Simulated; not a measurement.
# Two runs on Rh

The cell was built from the fcc type and relaxed in the same program; it needn't be a known or the stable phase. The listed cell was then made from it by scaling, straining or moving an atom.

First run: DFT, PBE, all-electron LAPW, scalar-relativistic.

Command: `dft run input.yaml --threads 1 --pin off --max-ram 2048MiB --backend cpu --events-out ev --progress --plain --runs-dir out` The run took 6.8 s on 1 thread of Intel(R) Xeon(R) 6975P-C (Granite Rapids) (shared host), peak memory 0.39 GiB.

```yaml
crystal:
  lattice:
    - [0.0, 1.9024335035, 1.9024335035]
    - [1.9024335035, 0.0, 1.9024335035]
    - [1.9024335035, 1.9024335035, 0.0]
  atoms:
    - { symbol: Rh, position: [0.0, 0.0, 0.0] }
kpoints:
  mp_grid: { grid: [16, 16, 16] }
scf:
  occupations: { method: fermi_dirac, width: 0.05 }
hamiltonian:
  xc: pbe
  pseudopotentials: { kind: all_electron, lapw: { basis_error: 0.0005 } }
output:
  forces: true
  stress: true
  eigenvalues: true
```

Result: converged; pressure 5.43 GPa; 6 SCF iterations.

Spin polarisation is left out, and whether a magnetic state lies lower isn't shown here.

The input is then changed:

```diff
@@ -7,10 +7,11 @@
     - { symbol: Rh, position: [0.0, 0.0, 0.0] }
 kpoints:
-  mp_grid: { grid: [16, 16, 16] }
+  mp_grid: { grid: [11, 11, 11] }
 scf:
   occupations: { method: fermi_dirac, width: 0.05 }
 hamiltonian:
-  xc: pbe
+  xc: rpbe
   pseudopotentials: { kind: all_electron, lapw: { basis_error: 0.0005 } }
+  dispersion: d4
 output:
   forces: true
```

What does the second run give?

It converged; pressure -7.22 GPa; 6 SCF iterations.
